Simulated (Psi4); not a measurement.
# [C3H5]+ (SMILES C=C[CH2+]): an attempt with Psi4

Aim: the energy of [C3H5]+.

The calculation is run with Psi4 1.11.

2 further runs of the same task are left out: 2 set aside as unsound or not needed.

## 1. The molecule

[C3H5]+: 8 atoms, total charge +1, spin state singlet. SMILES: `C=C[CH2+]`. The coordinates come from a GFN2-xTB relaxation. This is one conformer, not always the lowest.

Bond lengths: C1–C2 1.378 Å, C2–C3 1.378 Å, C1–H4 1.086 Å, C1–H5 1.085 Å, C2–H6 1.085 Å, C3–H7 1.085 Å, C3–H8 1.085 Å. Angles: C1–C2–C3 120.5°, C1–C2–H6 119.7°, C3–C2–H6 119.7°, C2–C1–H4 121.5°, C2–C1–H5 121.4°, C2–C3–H7 121.5°, C2–C3–H8 121.4°, H4–C1–H5 117.0°, H7–C3–H8 117.0°.

## 2. The job

Input file c3h5.in:

```
memory 1600 mb

molecule {
  1 1
  C     -0.431680     0.929200    -0.640040
  C      0.288370     0.270730     0.333130
  C      0.246320    -1.103190     0.426060
  H     -1.045870     0.390100    -1.354500
  H     -0.408640     2.010450    -0.726290
  H      0.892890     0.839450     1.032560
  H     -0.348010    -1.700610    -0.257880
  H      0.806630    -1.636120     1.186960
}

set {
  reference rhf
  scf_type pk
  freeze_core true
  qc_module fnocc
}

E, wfn = energy('cc2/DZVP', return_wfn=True)
print_variables()
```

Run with:

```bash
psi4 -n 1 c3h5.in c3h5.out
```

c3h5.out:

```text
Psi4 1.11 release

psi4.driver.p4util.exceptions.MissingMethodError: Method=cc2 is not available for any derivative level under conditions CC_TYPE=CONV, REFERENCE=RHF, FREEZE_CORE=TRUE, QC_MODULE=FNOCC. See Or did you mean? scf dct ep2 mp2 lccd ccd ccsd cc3 bccd fci ci2 ci3 ci4 ci5 ci6 ci7 ci8 ci9 ci12 ci20 ci21 ci22 ci23 ci24 ci25 ci26 ci27 ci28 ci29 ci32 ci42 ci52 ci62 ci72 ci82 ci92 kt2 th2 n12 ms2 g2

Printing out the relevant lines from the Psithon --> Python processed input file:
    core.IO.set_default_namespace("")
    core.set_global_option("REFERENCE", "rhf")
    core.set_global_option("SCF_TYPE", "pk")
    core.set_global_option("FREEZE_CORE", "true")
    core.set_global_option("QC_MODULE", "fnocc")
--> E, wfn = energy('cc2/DZVP', return_wfn=True)
    print_variables()

!----------------------------------------------------------------------------------!
!                                                                                  !
!  Method=cc2 is not available for any derivative level under conditions           !
!     CC_TYPE=CONV, REFERENCE=RHF, FREEZE_CORE=TRUE, QC_MODULE=FNOCC. See          !
! Or did you   !
!     mean? scf dct ep2 mp2 lccd ccd ccsd cc3 bccd fci ci2 ci3 ci4 ci5 ci6 ci7 ci8 !
!     ci9 ci12 ci20 ci21 ci22 ci23 ci24 ci25 ci26 ci27 ci28 ci29 ci32 ci42 ci52    !
!     ci62 ci72 ci82 ci92 kt2 th2 n12 ms2 g2                                       !
!                                                                                  !
!----------------------------------------------------------------------------------!

    Psi4 run time: 0:00:00.07
```

It took 0.72 s on 1 thread of Intel Xeon 6975P-C (Granite Rapids), shared host; peak memory 0.13 GiB.

## 3. Diagnosis

The program refused the input.

The telling line is `Method=cc2 is not available for any derivative level under conditions`. The program turns down these settings as typed.
